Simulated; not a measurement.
# SiN+ (singlet): wave-function methods side by side at distance Si1–N2 = 2.853 Å, 6-31G

An exercise on one series of results from a longer session: the logs are not shown, and one member is left open.

The runs use an electronic-structure code, Gaussian basis; 6-31G, core rule «outside noble gas», up to 6 orbitals frozen.

Plan: UHF; CCSD(T) on RHF; CCSD(T) on UHF; BCCD(T) on RHF; CISD; CCSDT(Q) on RHF; CCSDT(Q) on UHF; CISDTQ; CCSDTQ on RHF; CCSDTQ on UHF; CASSCF and MRCISD+Q, 2 electrons in 2 orbitals; CASSCF and NEVPT2, 2 electrons in 2 orbitals; CASSCF and MRCISD+Q, 8 electrons in 8 orbitals; CASSCF and NEVPT2, 8 electrons in 8 orbitals; Full CI.

23 further runs of the same task are left out: 3 for a known fault of the program, 16 that didn't finish, 4 set aside as unsound or not needed.

### The system

The geometry derives from a PBE0/def2-TZVP stationary point (not a proven minimum). One bond is set to the value named and the two fragments are kept rigid.

2 atoms, charge 1, spin multiplicity 1.

Atoms are counted from 1 here; the program's logs count them from 0.

No contacts short enough for the rule that draws bonds.

The first run:

The input, in.yaml:

```yaml
crystal:
  periodic: [false, false, false]
  atoms:
    - {symbol: Si, position_ang: [0.000000, 0.000000, 0.000000]}
    - {symbol: N, position_ang: [0.000000, 0.000000, 2.853000]}
basis:
  gaussian: {orbitals: 6-31G}
total_charge: 1
magnetization: {spin_polarized: true, initial_magnetization: 0}
hamiltonian: {xc: hf}
output: {orbitals: {seedname: orbitals}}
```

Started as:

```sh
> dft run in.yaml --threads 1 --pin off --events-out ev --progress --plain --max-ram 2393MiB
```

Among the steps run: UHF; CCSD(T) on RHF; CCSD(T) on UHF; BCCD(T) on RHF; CISD; CCSDT(Q) on RHF; CCSDT(Q) on UHF; CISDTQ; CCSDTQ on RHF; CCSDTQ on UHF; CASSCF and MRCISD+Q, 2 electrons in 2 orbitals; CASSCF and NEVPT2, 2 electrons in 2 orbitals; CASSCF and MRCISD+Q, 8 electrons in 8 orbitals; CASSCF and NEVPT2, 8 electrons in 8 orbitals; Full CI.

One table of the session follows, with a row left open; its other results are not shown here.

```
          method  from FCI (kcal/mol)
             RHF              +127.41
            RMP2               +47.93
            CISD               +27.05
           RCCSD               +13.94
        RCCSD(T)                +8.04
         BCCD(T)                +8.97
          RCCSDT                +4.63
          CISDTQ                +3.91
       RCCSDT(Q)                    ?
         RCCSDTQ                +0.47
     CASSCF pair               +72.10
     NEVPT2 pair               +30.96
  CASSCF valence               +31.80
  NEVPT2 valence                +9.70
  MRCISD valence                +1.11
MRCISD+Q valence                +0.31
             FCI                    0
```

Q: Estimate the row for RCCSDT(Q) from the others.

The run gave: from FCI (kcal/mol): -2.41. In the column «from FCI (kcal/mol)» it is the lowest.

Not comparable, so not listed: CASSCF and MRCISD+Q, 2 electrons in 2 orbitals (they don't share determinant, frozen orbitals or solution with the rows shown, or repeat one).

Limits of these values: The report flags that the cluster equations may have other roots. Left out of the table: UHF, UMP2, UCCSD, UCCSD(T), UCCSDT, UCCSDT(Q), UCCSDTQ (another determinant or state than the rows shown). The program flags RCCSD(T), BCCD(T), RCCSDT(Q), RCCSDTQ as in doubt, so those rows may rest on another solution; read them beside their warnings. RCCSDT(Q) falls below full CI, which methods that aren't variational can do. Warnings in the runs' records: large orbital response, passed over end.

Cost: 15 timed runs behind this (inputs of 2 atoms) took 0.27 s to 3.4 min of wall time each (median 2.5 s), on one thread of Intel Xeon Platinum 8488C. For example: BCCD(T)/6-31G, 1.4 s; CCSD(T)/6-31G (2 runs), 2 to 8 s each; CCSDT(Q)/6-31G (2 runs), 2.5 to 24 s each; CCSDTQ/6-31G (2 runs), 26 s to 3.4 min each. Each time covers all that its run computed. The hosts were shared, so the times are rough. The program was a development build.
